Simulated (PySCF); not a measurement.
**C2H4 (ethylene): levels of theory compared**

Wanted: a comparison of 6 runs (B3LYP/STO-3G, PBE/STO-3G, PBE0/STO-3G, QCISD(T)/STO-3G, UCCSD(T)/STO-3G, FCI/STO-3G) of C2H4 (ethylene). 

The results are computed with PySCF 2.14.0.

2 further runs of the same task are left out: 2 set aside as unsound or not needed.

### 1 The molecule

C2H4: 6 atoms, total charge 0, spin state singlet. As SMILES, `C=C`. The C1–H4 distance was set to 1.302 Å, away from the relaxed value.

Bond lengths: C1–C2 1.323 Å, C1–H3 1.085 Å, C2–H5 1.085 Å, C2–H6 1.085 Å. Angles: C1–C2–H5 121.7°, C1–C2–H6 121.7°, C2–C1–H3 121.7°, H5–C2–H6 116.7°. A long bond or contact: C1–H4 1.302 Å.

### 2 The energy at B3LYP/STO-3G (run 1)

The input, input.py:

```python
from pyscf import gto, dft

mol = gto.Mole()
mol.atom = '''
C     -0.063174    -1.084884     0.107246
C      0.267396     1.333738     0.647008
H      0.162498    -2.545265     1.527866
H     -0.675464    -1.831334    -2.155233
H      0.041423     2.794119    -0.773537
H      0.777660     1.955742     2.532331
'''
mol.max_memory = 1860
mol.unit = 'bohr'
mol.basis = 'sto-3g'
mol.verbose = 4
mol.build()

mf = dft.RKS(mol)
mf.xc = 'b3lyp'
mf.grids.level = 5
mf.conv_tol = 1e-10
mf.kernel()
if not mf.converged:
    mf = mf.newton().run(mf.mo_coeff, mf.mo_occ)

etot = mf.e_tot
print('E(%s) = %.9f' % ('B3LYP', etot))
```

Started as:

```bash
$ OMP_NUM_THREADS=1 python input.py
```

Output:

```text
PySCF version 2.14.0

[... 70 lines left out ...]
converged SCF energy = -77.5991613076369
E(B3LYP) = -77.599161308
```

It took 2.4 s on 1 thread of Arm Neoverse V1, shared host; peak memory 0.18 GiB.

### 3 The energy at PBE/STO-3G (run 2)

The input, run.py:

```python
from pyscf import gto, dft

mol = gto.M(
    atom='''
C     -0.063174    -1.084884     0.107246
C      0.267396     1.333738     0.647008
H      0.162498    -2.545265     1.527866
H     -0.675464    -1.831334    -2.155233
H      0.041423     2.794119    -0.773537
H      0.777660     1.955742     2.532331
''',
    verbose=3,
    max_memory=1860,
    charge=0,
    spin=0,
    basis='sto-3g',
    unit='bohr',
)

calc0 = dft.RKS(mol, xc='pbe')
calc0.grids.level = 5
calc0.conv_tol = 1e-10
calc0.kernel()
if not calc0.converged:
    calc0 = calc0.newton().run(calc0.mo_coeff, calc0.mo_occ)

e_final = calc0.e_tot
print('E = %.10f Eh' % e_final)
```

Started as:

```bash
$ OMP_NUM_THREADS=1 python run.py
```

Output:

```text
converged SCF energy = -77.4870662285052
E = -77.4870662285 Eh
```

Wall time 2.1 s (1 thread of Arm Neoverse V1, shared host); peak memory 0.18 GiB.

Runs 3 to 5 aren't shown in full; the table further down has their settings and results.

### 4 A single-point energy at FCI/STO-3G (run 6)

The input, calc.py:

```python
from pyscf import gto, scf, mcscf
from pyscf import fci

molecule = gto.Mole()
molecule.atom = [
    ('C', (-0.033430, -0.574096, 0.056752)),
    ('C', (0.141500, 0.705784, 0.342382)),
    ('H', (0.085990, -1.346896, 0.808512)),
    ('H', (-0.357440, -0.969100, -1.140500)),
    ('H', (0.021920, 1.478584, -0.409338)),
    ('H', (0.411520, 1.034934, 1.340052)),
]
molecule.max_memory = 1860
molecule.basis = 'sto-3g'
molecule.verbose = 3
molecule.build()

mf = scf.RHF(molecule)
mf.conv_tol = 1e-10
mf.kernel()
if not mf.converged:
    mf = mf.newton().run(mf.mo_coeff, mf.mo_occ)

cas = mcscf.CASCI(mf, mf.mo_coeff.shape[-1] - 2, (molecule.nelec[0] - 2, molecule.nelec[1] - 2))  # full CI above the frozen core
cas.fcisolver = fci.direct_spin0.FCI(molecule)  # even spin states alone
cas.kernel()
print('<S^2> = %.4f' % cas.fcisolver.spin_square(cas.ci, cas.ncas, cas.nelecas)[0])
energy = cas.e_tot
print('Final energy', energy)
```

Started as:

```bash
$ OMP_NUM_THREADS=1 python calc.py
```

Output:

```text
converged SCF energy = -77.0429889408737
CASCI E = -77.2134117668877  E(CI) = -32.3593314891952  S^2 = 0.0000000
<S^2> = 0.0000
Final energy -77.21341176688773
```

It took 11 s on 1 thread of Arm Neoverse V1, shared host; peak memory 0.3 GiB.

### 5 The series

```
run            level  integration grid  frozen core orbitals  energy (Eh)  dipole moment (D) of the reference  HOMO energy (eV)  LUMO energy (eV)  wall time
  1     B3LYP/STO-3G                 5                     –   -77.599161                                0.04             -5.90              3.32      2.4 s
  2       PBE/STO-3G                 5                     –   -77.487066                                0.04             -4.84              2.32      2.1 s
  3      PBE0/STO-3G                 5                     –   -77.503252                                0.04             -6.12              3.70      2.2 s
  4  QCISD(T)/STO-3G                 –                     2   -77.212828                                0.05             -8.89              8.88     0.89 s
  5  UCCSD(T)/STO-3G                 –                     2   -77.212825                                0.05             -8.89              8.88     0.91 s
  6       FCI/STO-3G                 –                     2   -77.213412                                0.05             -8.89              8.88       11 s
```

### 6 Results

| quantity | value |
| --- | --- |
| run 6: total energy | -77.21341 Eh |
| run 6: dipole moment (Hartree–Fock density) | 0.05 D |
| run 6: HOMO energy (Hartree–Fock orbitals) | -8.89 eV |
| run 6: LUMO energy (Hartree–Fock orbitals) | 8.88 eV |
| run 6: HOMO–LUMO gap (Hartree–Fock orbitals) | 17.77 eV |
| run 6: correlation energy (2 core orbitals frozen) | -170.4 mEh |

Against full CI in this basis: QCISD(T) +0.6 mEh; UCCSD(T) +0.6 mEh. Over runs 1, 2, 3 the HOMO–LUMO gap runs from 7.16 eV (PBE/STO-3G) to 9.83 eV (PBE0/STO-3G). Totals of different functionals can't be ranked against each other. In runs 1, 2, 3, 4, 5, 6 the basis is minimal, so the values are rough. All runs together took 19 s, the longest 11 s.
